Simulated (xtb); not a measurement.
xtb input:

```bash
xtb mol.xyz --gfn 1 --sp --chrg 0 --uhf 2
```
mol.xyz:
```
7

C      1.27659452    -0.02760110     0.09410419
C      0.00218561    -0.01387330    -0.35644002
C     -1.27763778     0.03422327     0.07603588
H      2.12482728    -0.07439412    -0.57723991
H      1.49660155     0.00840905     1.16178151
H     -2.11756425     0.02829160    -0.60725004
H     -1.51071869     0.08120027     1.14050812
```

Q: Which total energy does the run end on?

A: -8.31023 Eh (GFN1-xTB).
